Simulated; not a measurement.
in.yaml

```yaml
crystal:
  periodic: [false, false, false]
  atoms:
    - {symbol: O, position_ang: [0.000000, 0.000000, 0.000000]}
    - {symbol: C, position_ang: [0.000000, 0.000000, 1.195530]}
basis:
  gaussian: {orbitals: STO-3G}
magnetization: {spin_polarized: false, initial_magnetization: 4}
correlation: {active_space: {ras: {orbitals: [3, 4, 1], electrons: 7, max_holes: 2, max_particles: 2}, fixed_orbitals: true}}
```

```sh
$ dft run in.yaml --threads 1 --pin off --events-out ev --progress --plain --max-ram 2393MiB
```

**Question.** What does the program do with this input?

**Answer.** Stopped by an error. The input was made wrong on purpose (electron count of the space is wrong), so the run isn't a sound calculation of what was asked.
```
136 factors; integrals over basis functions are off by at most 1.4e-5 eV
mean field evaluation 1: about -3016.6331 eV, gradient 1.1e1 eV
mean field evaluation 2: about -3016.7197 eV, gradient 1.1e1 eV
mean field evaluation 4: about -3018.1477 eV, gradient 2.0e0 eV
mean field evaluation 8: about -3018.1892 eV, gradient 9.3e-5 eV
mean field evaluation 16: about -3018.1892 eV, gradient 6.4e-7 eV
mean field -3018.18923850 eV, -110.9164087126 hartree, gradient 7.5e-7 eV, S^2 6.000000; 2 other end points of the search recorded, 0 dependent functions left out
reference -3018.18923850 eV, -110.9164087126 hartree; 9, 5 occupied and 1, 5 virtual orbitals, 136 factors
Error: 7 electrons in 8 orbitals form no window around the highest filled level of the reference
```

Cost: the calculation behind this (2 atoms in its input) lasted 0.06 s of wall time on one thread of Arm Neoverse V1. The host was shared, so the time is rough. The program was a development build.
